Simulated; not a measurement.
Input (wB97X-V/def2-TZVPD):

Input:
```yaml
crystal:
  periodic: [false, false, false]
  atoms:
    - {symbol: C, position_ang: [-0.00530785, -0.03292262, -1.25255471]}
    - {symbol: Si, position_ang: [0.00176161, -0.01626018, 0.52594046]}
    - {symbol: H, position_ang: [-0.90647034, 0.32687280, -1.75455355]}
    - {symbol: H, position_ang: [0.90272032, 0.29878124, -1.76148183]}
    - {symbol: H, position_ang: [0.02469593, 1.23745090, 1.43148183]}
    - {symbol: H, position_ang: [-1.20807042, -0.70031235, 1.12295762]}
    - {symbol: H, position_ang: [1.19430902, -0.73761443, 1.11375772]}
basis:
  gaussian:
    orbitals: def2-TZVPD
hamiltonian:
  xc: {name: wB97X-V}
total_charge: -1
output: {forces: true}
```

End of the output:

```
integrals: 0.05 GiB planned
713 factors; their error is unknown
integrals: 0.08 GiB planned
297 factors; integrals over basis functions are off by at most 5.8e-6 eV
mean field: 0.52 GiB planned
mean field evaluation 1: about -8992.7264 eV, gradient 2.3e1 eV
mean field evaluation 2: about -8993.1955 eV, gradient 2.0e1 eV
mean field evaluation 4: about -8994.1963 eV, gradient 6.7e-1 eV
mean field evaluation 8: about -8994.1994 eV, gradient 2.2e-1 eV
mean field evaluation 16: about -8994.1995 eV, gradient 7.9e-5 eV
mean field -8994.19953963 eV, -330.5307365940 hartree, gradient 7.9e-5 eV, S^2 0.000000; 0 other end points of the search recorded, 0 dependent functions left out
the calculation of the forces begins
reference -8994.19953733 eV, -330.5307365094 hartree; 13, 13 occupied and 112, 112 virtual orbitals, 713 factors
Total energy: -8994.19953733 eV, -330.5307365094 hartree
Atom 0 at    -0.005308    -0.032923    -1.252555 Å, force     0.001547     0.077059     0.091427 eV/Å
Atom 1 at     0.001762    -0.016260     0.525940 Å, force    -0.000436    -0.046051     0.072904 eV/Å
Atom 2 at    -0.906470     0.326873    -1.754554 Å, force    -0.073268     0.002606    -0.050863 eV/Å
Atom 3 at     0.902720     0.298781    -1.761482 Å, force     0.072922     0.000336    -0.051423 eV/Å
Atom 4 at     0.024696     1.237451     1.431482 Å, force    -0.000207     0.008045    -0.086778 eV/Å
Atom 5 at    -1.208070    -0.700312     1.122958 Å, force    -0.020082    -0.020689     0.012442 eV/Å
Atom 6 at     1.194309    -0.737614     1.113758 Å, force     0.019524    -0.021304     0.012290 eV/Å
Dipole moment:     0.003623     0.159746     0.298436 e Å
```
